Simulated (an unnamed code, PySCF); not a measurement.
Pair of molecules: NH3 (SMILES N) (first 4 atoms) with C2H4 (SMILES C=C); geometry from B3LYP-D3(BJ)/def2-TZVP, rigid monomers moved along the line of their centres of mass till N1···H10 is 3.49 Å.
(charge 0, multiplicity 1):
```json
[
 {"atom": "N", "x (Å)": "0.1230", "y (Å)": "-0.0871", "z (Å)": "-0.1661"},
 {"atom": "H", "x (Å)": "0.3289", "y (Å)": "0.7078", "z (Å)": "-0.7604"},
 {"atom": "H", "x (Å)": "0.7236", "y (Å)": "-0.8490", "z (Å)": "-0.4598"},
 {"atom": "H", "x (Å)": "-0.8335", "y (Å)": "-0.3655", "z (Å)": "-0.3544"},
 {"atom": "C", "x (Å)": "-0.4736", "y (Å)": "-0.2699", "z (Å)": "5.1405"},
 {"atom": "C", "x (Å)": "0.3206", "y (Å)": "0.4635", "z (Å)": "4.3731"},
 {"atom": "H", "x (Å)": "-1.1645", "y (Å)": "-0.9892", "z (Å)": "4.7159"},
 {"atom": "H", "x (Å)": "-0.4693", "y (Å)": "-0.1853", "z (Å)": "6.2211"},
 {"atom": "H", "x (Å)": "1.0088", "y (Å)": "1.1807", "z (Å)": "4.8070"},
 {"atom": "H", "x (Å)": "0.3137", "y (Å)": "0.3753", "z (Å)": "3.2918"}
]
```

Counterpoise-corrected where a basis set is named; no monomer relaxation.

Cores are frozen in the correlated methods. CBS: X⁻³ extrapolation of the correlation energy, Hartree–Fock from the larger set.

Programs: unnamed code (Gaussian orbitals); PySCF for the dispersion terms. Values without a source in brackets are computed.

PBE/def2-TZVPPD gives -0.65 kcal/mol for the interaction energy.

**Question.** Predict the shift from PBE, with its sign, for: PBE-D3(BJ)/def2-TZVPPD, r2SCAN/def2-TZVPPD, B3LYP/def2-TZVPPD, wB97M-V/def2-TZVPPD, MP2/CBS(aug-cc-pVDZ, aug-cc-pVTZ), MP2/CBS(aug-cc-pVDZ, aug-cc-pVTZ) + ΔCCSD(T)/aug-cc-pVDZ.

**Answer.** PBE-D3(BJ)/def2-TZVPPD -0.18; r2SCAN/def2-TZVPPD 0.15; B3LYP/def2-TZVPPD 0.24; wB97M-V/def2-TZVPPD -0.04; MP2/CBS(aug-cc-pVDZ, aug-cc-pVTZ) -0.06; MP2/CBS(aug-cc-pVDZ, aug-cc-pVTZ) + ΔCCSD(T)/aug-cc-pVDZ -0.06 kcal/mol. 2 of 6 lie above PBE; the widest gap is to B3LYP/def2-TZVPPD.

The unnamed code is a quantum-chemistry and plane-wave program.
